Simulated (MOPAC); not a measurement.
MOPAC input (AM1):

```
AM1 FORCE THERMO(298,298) PRECISE LET UHF MS=0.5 GEO-OK AUX(PRECISION=9) THREADS=1
NO2

N     0.00068525 1   -0.00606573 1    0.29936595 1
O     0.02691859 1    1.07844016 1   -0.10859203 1
O    -0.02751520 1   -1.07315853 1   -0.15205251 1
```

From the last part of the output:

```
     O    3  16.765668   4.178668  20.248645

          HEAT OF FORMATION =     -16.618624 KCALS/MOLE

          ZERO POINT ENERGY       6.758 KCAL/MOL

           NORMAL COORDINATE ANALYSIS (Total motion = 1 Angstrom)

   Root No.       1         2         3

                 1 A1      2 A1      1 B2

                 692.7    1764.0    2270.4

           1    0.1595   -0.1008    0.4781
           2    0.3995   -0.2524   -0.1909
           3   -0.0000    0.0000    0.0000
           4    0.1287    0.3637   -0.2426
           5   -0.2542   -0.0171   -0.0000
           6    0.0000    0.0000    0.0000
           7   -0.2684   -0.2755   -0.1759
           8   -0.0956    0.2381    0.1671
           9    0.0000   -0.0000   -0.0000

           MASS-WEIGHTED COORDINATE ANALYSIS (NORMAL COORDINATES)

   Root No.       1         2         3

                 1 A1      2 A1      1 B2

                 692.7    1764.0    2270.4

           1    0.2621   -0.1642    0.7564
           2    0.6564   -0.4112   -0.3020
           3   -0.0000    0.0000    0.0000
           4    0.2261    0.6333   -0.4103
           5   -0.4463   -0.0298   -0.0000
           6    0.0000    0.0000    0.0000
           7   -0.4713   -0.4797   -0.2974
           8   -0.1678    0.4146    0.2826
           9    0.0000   -0.0000   -0.0000

          DESCRIPTION OF VIBRATIONS

 VIBRATION          1    1A1         ATOM PAIR     ENERGY CONTRIBUTION    RADIAL
 FREQUENCY           692.66         O 2 -- O 3         +35.3% ( 94.1%)    100.0%
 TRANSITION DIPOLE   1.3894         N 1 -- O 3         +32.4% ( 90.2%)      0.1%
 TRAVEL (Ang.)       0.1331         N 1 -- O 2         +32.4% ( 90.2%)      0.1%
 REDUCED MASS        5.4985
 EFFECTIVE MASS     15.0296
 FORCE CONSTANT      1.5543

 VIBRATION          2    2A1         ATOM PAIR     ENERGY CONTRIBUTION    RADIAL
 FREQUENCY          1763.99         O 2 -- O 3         +41.1% ( 81.3%)    100.0%
 TRANSITION DIPOLE   0.3518         N 1 -- O 3         +29.4% ( 68.8%)     81.4%
 TRAVEL (Ang.)       0.0818         N 1 -- O 2         +29.4% ( 68.8%)     81.4%
 REDUCED MASS        5.7087
 EFFECTIVE MASS     15.5993
 FORCE CONSTANT     10.4660

 VIBRATION          3    1B2         ATOM PAIR     ENERGY CONTRIBUTION    RADIAL
 FREQUENCY          2270.42         N 1 -- O 3         +46.4% ( 85.6%)     93.7%
 TRANSITION DIPOLE   8.1505         N 1 -- O 2         +46.4% ( 85.6%)     93.7%
 TRAVEL (Ang.)       0.0648         O 2 -- O 3          +7.2% ( 33.7%)      0.0%
 REDUCED MASS        7.0700
 EFFECTIVE MASS     14.6628
 FORCE CONSTANT     21.4723

      SYMMETRY NUMBER FOR POINT-GROUP C2v =  2

          SYSTEM IS A GROUND STATE

 NO2

          MOLECULE IS NOT LINEAR

          THERE ARE  3 GENUINE VIBRATIONS IN THIS SYSTEM
          THIS THERMODYNAMICS CALCULATION IS LIMITED TO
          MOLECULES WHICH HAVE NO INTERNAL ROTATIONS

                    CALCULATED THERMODYNAMIC PROPERTIES
                                          *
   TEMP. (K)   PARTITION FUNCTION   H.O.F.    ENTHALPY  HEAT CAPACITY ENTROPY
                                   KCAL/MOL   CAL/MOLE    CAL/K/MOL  CAL/K/MOL

 298.00  VIB.     0.1037D+01                    73.5613     0.8757     0.3187
         ROT.     0.1944D+04                   888.2803     2.9808    18.0285
         INT.     0.2015D+04                   961.8416     3.8565    18.3472
         TRA.     0.3017D+27                  1480.4672     4.9680    37.4014
         TOT.                      -16.619    2442.3088     8.8245    55.7486

   *: NOTE: HEATS OF FORMATION ARE RELATIVE TO THE
            ELEMENTS IN THEIR STANDARD STATE AT 298K
              (=  Standard Enthalpy of Formation).

            Hvib:  Zero-point energy is not included.
                   frequencies of less than zero cm-1 are not included.
            Hrot = (3/2)RT
            Htra = (3/2)RT + pV = (5/2)RT

            Heat capacity is Cp, not Cv

          For more information, see: HTTP://OpenMOPAC.net/Manual/thermochemistry.html

           FORCE CONSTANT IN CARTESIAN COORDINATES (Millidynes/A)

    ATOM   CHEMICAL       X               Y               Z
   NUMBER   SYMBOL  FORCE CONSTANT  FORCE CONSTANT  FORCE CONSTANT

      1       N       25.301168        9.928087        0.004746
      2       O       20.176550        0.928002        0.000379
      3       O       12.051238        9.053314        0.000379

 **********************
 *                    *
 * JOB ENDED NORMALLY *
 *                    *
 **********************

 == MOPAC DONE ==
```
